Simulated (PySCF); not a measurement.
A GIAO shielding run with PySCF 2.14.0 with density-fitted response routines (density fitting, non-relativistic, gas phase) on `InChI=1S/C4H11N/c1-3-4-5-2/h5H,3-4H2,1-2H3`:

```
$ OMP_NUM_THREADS=1 python probes_run.py task.json out

{"job": {"kind": "nmr", "xc": "B97-2", "basis": "pcSseg-2", "pop": false}, "charge": 0, "multiplicity": 1}
C     -2.308975     0.222450    -0.701645
C     -1.188316    -0.530555    -0.007532
C      0.121812     0.230807    -0.028464
N      1.179883    -0.503162     0.628620
C      2.451566     0.181369     0.594612
H     -3.248326    -0.332700    -0.661323
H     -2.479816     1.194948    -0.231518
H     -2.074913     0.402589    -1.754471
H     -1.045378    -1.504925    -0.490421
H     -1.455482    -0.739532     1.032569
H     -0.004695     1.183799     0.500451
H      0.375697     0.494799    -1.072973
H      1.270118    -1.417348     0.202713
H      2.774670     0.476609    -0.418021
H      3.226322    -0.451624     1.031152
H      2.392361     1.093445     1.195634
```

Hardware: 1 thread of an Arm Neoverse V1, shared host.

Task: How large is the calculation?

Result: 42 electrons, 334 basis functions and 843 auxiliary functions.

Task: How long does it take, and how much memory does it need?

Result: 47 s of wall time, with 12 SCF cycles and 4 response iterations; peak memory 1.4 GiB. Times on a shared host scatter by some tens of per cent.

Task: And these other runs on the same molecule and hardware: GIAO shielding at KT3/pcSseg-2; GIAO shielding at PBE0/pcSseg-2; GIAO shielding at wB97X-D/pcSseg-2?

Result: KT3/pcSseg-2: 334 functions, 67 s; PBE0/pcSseg-2: 334 functions, 50 s; wB97X-D/pcSseg-2: 334 functions, 64 s.
